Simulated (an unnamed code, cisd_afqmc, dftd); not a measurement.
Barrier from CH2O (SMILES C=O) + H (doublet) to the saddle point below; geometries are wB97X-D3(BJ)/def2-SVP stationary points, and the saddle point found need not be the lowest.
```xyz
5

C     -0.2340    -0.2554    -0.5309
O      0.2507     0.3640     0.4154
H      0.3690    -0.9733    -1.1276
H     -1.3052    -0.1484    -0.8067
H      0.3354    -0.2571     1.7970
```
Charge 0, spin multiplicity 2.

Wanted: barrier height (electronic, no zero-point energy), in kJ/mol. UHF or UKS for unpaired electrons; spin-orbit terms are left out. Correlated methods leave the cores frozen. Rows without X2C or -DK are non-relativistic. AFQMC is phaseless with a CISD trial state; ± is one standard error, without the phaseless bias. Outlying blocks are dropped, and bars are widened where a walk drifts. Over all cases where full CI ran beside it in this data, AFQMC minus full CI had a median of +0.1 mEh and passed +0.4 mEh in a tenth of the cases. CBS(X,Y): correlation extrapolated as X^-3, Hartree-Fock from the larger set (Q,5: extrapolated as (X+1)exp(-9√X)). A bracket is a step between two methods taken in the basis named. Functionals run without relativity, which enters their misses. Double hybrids freeze cores in their MP2 part. '+ core + X2C': CCSD(T) terms for core correlation (cc-pwCVTZ) and scalar relativity (cc-pVTZ-DK). Where a partner has so few electrons that a lower coupled-cluster level is exact, that level stands in. The UHF reference of CH3O (saddle point or complex, doublet) is spin-contaminated (<S^2> up to 0.20 over the pure value in the sets run).

| level | program | barrier height (kJ/mol) | difference against the last row |
|---|---|---|---|
| HF/cc-pVDZ | unnamed code | 65.0 | 24.6 |
| HF/cc-pV5Z | unnamed code | 64.7 | 24.3 |
| PBE-D4/def2-TZVPD | unnamed code + dftd4 | 11.1 | -29.3 |
| r2SCANh-D4/def2-TZVPD | unnamed code + dftd4 | 9.4 | -31.0 |
| wB97X-V/def2-TZVPD | unnamed code | 42.1 | 1.7 |
| B2PLYP-D4/def2-TZVPD | unnamed code + dftd4 | 36.7 | -3.7 |
| B2GP-PLYP/def2-TZVPD | unnamed code | 44.7 | 4.3 |
| MP2/cc-pVQZ | unnamed code | 89.5 | 49.1 |
| CCSD(T)/cc-pVTZ | unnamed code | 45.7 | 5.3 |
| CCSD(T)/cc-pV5Z | unnamed code | 42.8 | 2.4 |
| CCSD(T)/CBS(cc-pVTZ,cc-pVQZ) | unnamed code | 42.2 | 1.8 |
| AFQMC/CISD/cc-pVDZ | cisd_afqmc | 52.3 ± 0.8 | 11.9 |
| AFQMC/CISD/cc-pVTZ | cisd_afqmc | 43.8 ± 1.0 | 3.4 |
| CCSD(T)/CBS(cc-pVQZ,cc-pV5Z) + [AFQMC/CISD - CCSD(T)]/cc-pVDZ + core + X2C | unnamed code + cisd_afqmc | 41.4 ± 0.8 | 1.0 |
| CCSD(T)/CBS(cc-pVQZ,cc-pV5Z) + [AFQMC/CISD - CCSD(T)]/cc-pVTZ + core + X2C | unnamed code + cisd_afqmc | 40.4 ± 1.0 | 0.0 |

The bar of the level measured against applies to each difference.

The unnamed code is a first-principles code.
